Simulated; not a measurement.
# HS (charge +1): composite energy at a relaxed geometry, by script

Wanted for HS (charge +1): a composite energy at a relaxed geometry.

Computed with an electronic-structure code, driven from Python. The levels of theory stand in the script.

### 1 The structure

Bond lengths: H1–S2 1.405 Å.

hs.xyz, read by the script:

```xyz
2

H     0.00000    0.00000    0.00000
S     0.00000    0.00000    1.40500
```

### 2 Script

Contents of run_composite.py:

```python
"""Relax HS(+) cheaply, then refine its energy."""

import itertools
import warnings

import dft as az
from ase.data import atomic_numbers, covalent_radii
import numpy as np


def main() -> None:
    warnings.simplefilter("ignore", az.DeckWarning)

    molecule = az.Crystal.molecule_from_extxyz("hs.xyz")

    setup = (
        molecule.calculation()
        .basis(gaussian="def2-SVP")
        .functional("r2scan", dispersion="d4")
        .charge(1)
        .spin("collinear", total=2)  # spin-polarised run
    )
    symbols = [site.symbol for site in molecule.cartesian_sites]
    start = np.array([site.position_ang for site in molecule.cartesian_sites], dtype=float)
    r = setup.relax(force_tolerance=0.01).run(threads=1).report
    end = np.array(r["positions_ang"])
    # pairs closer than 1.2 times the sum of covalent radii, before or after
    radius = [covalent_radii[atomic_numbers[s]] for s in symbols]
    span = lambda where, i, j: np.linalg.norm(where[i] - where[j])
    bonded = [(i, j) for i, j in itertools.combinations(range(len(symbols)), 2) if min(span(start, i, j), span(end, i, j)) < 1.2 * (radius[i] + radius[j])]
    print("pair        before    after (A)")
    for i, j in bonded:
        print(f"{symbols[i]}{i}-{symbols[j]}{j}".ljust(10), f"{span(start, i, j):8.4f} {span(end, i, j):8.4f}")

    minimum = az.Crystal.molecule()
    for symbol, place in zip(symbols, end):
        minimum = minimum.atom(symbol, place.tolist())
    at_minimum = minimum.calculation().charge(1).spin("collinear", total=2)
    # MP2 extrapolated to the basis limit, plus the small-basis difference CCSD(T) - MP2
    level = lambda method, basis: at_minimum.basis(gaussian=basis).correlation(method).run(threads=1).report
    small, large, cluster = level("mp2", "cc-pVDZ"), level("mp2", "cc-pVTZ"), level("ccsd_t", "cc-pVDZ")
    corr = lambda each: (each["free_energy_ev"] - each["reference_energy_ev"]) / 27.211386246
    mp2_limit = (27 * corr(large) - 8 * corr(small)) / 19
    pieces = {"HF / cc-pVTZ": large["reference_energy_ev"] / 27.211386246, "MP2 correlation, DZ-TZ limit": mp2_limit, "CCSD(T) - MP2 / cc-pVDZ": corr(cluster) - corr(small)}
    for name, value in pieces.items():
        print(f"{name:32s} {value:14.6f} Ha")
    print(f"{'sum':32s} {sum(pieces.values()):14.6f} Ha")
    print("T1 diagnostic", round(cluster["correlation"]["coupled_cluster"]["t1_diagnostic"], 4))


if __name__ == "__main__":
    main()
```

### 3 The calls as engine input

The package turns the script's settings into the engine's input (first run):

```yaml
crystal:
  periodic: [false, false, false]
  atoms:
    - { symbol: H, position_ang: [0.0, 0.0, 0.0] }
    - { symbol: S, position_ang: [0.0, 0.0, 1.405] }
basis:
  gaussian:
    orbitals: def2-SVP
hamiltonian:
  xc: r2scan
  dispersion: d4
magnetization:
  spin_polarized: true
  initial_magnetization: 2.0
total_charge: 1.0
relax:
  f_tol: 0.01
```

### 4 Launch

Launch:

```sh
python run_composite.py
```

Output:

```text
pair        before    after (A)
H0-S1        1.4050   1.3770
HF / cc-pVTZ                        -397.767740 Ha
MP2 correlation, DZ-TZ limit          -0.126919 Ha
CCSD(T) - MP2 / cc-pVDZ               -0.024816 Ha
sum                                 -397.919474 Ha
T1 diagnostic 0.0118
```

It took 4 s on 1 thread of Arm Neoverse V1, shared host; peak memory 0.16 GiB.

### 5 The relaxation of run 0, step by step

The steps of the relaxation:

| step | energy from step 1 (eV) | largest force component (eV/Å) |
| --- | --- | --- |
| 1 | 0.0000 | 0.6007 |
| 2 | -0.0074 | 0.2248 |
| 3 | -0.0085 | 0.0086 |

Step 1 is the start.

Before: Bond lengths: H1–S2 1.405 Å.

After: Bond lengths: H1–S2 1.377 Å.

Run 0 is this relaxation; the runs after it count from 1.

### 6 What each run gave

From the records of these 3 runs:

| run | basis | method | energy (eV) | <S²> | iterations in all | CPU time (s) |
| --- | --- | --- | --- | --- | --- | --- |
| 1 | cc-pVDZ | mp2 | -10825.7888 | 2.02 | 11 | 0.09 |
| 2 | cc-pVTZ | mp2 | -10826.9509 | 2.02 | 11 | 0.14 |
| 3 | cc-pVDZ | ccsd_t | -10826.4640 | 2.02 | 16 | 0.25 |

### 7 Summary of results

| quantity | value |
| --- | --- |
| T1 diagnostic | 0.0118 |
| composite energy | -397.919474 Ha |
| runs compared | 3 |

**Reading.** All 3 runs converged, in 11 to 16 cycles. A T1 diagnostic under about 0.02 supports a single-reference treatment, as here. Run 0: After 2 moves the largest shift is 0.014 Å. What to keep in mind:
- The sum leaves out core correlation, relativity, the Hartree-Fock basis error and zero-point energy; a DZ-TZ extrapolation is rough.
- The species is open-shell (spin multiplicity 3).
- Inner cores stay frozen, so this is valence correlation.
- For Al to Cl the sets with a tight d function, cc-pV(X+d)Z, are usual.
- The spin state was assumed, and another may lie lower.
- An extrapolation from small basis sets is rough.
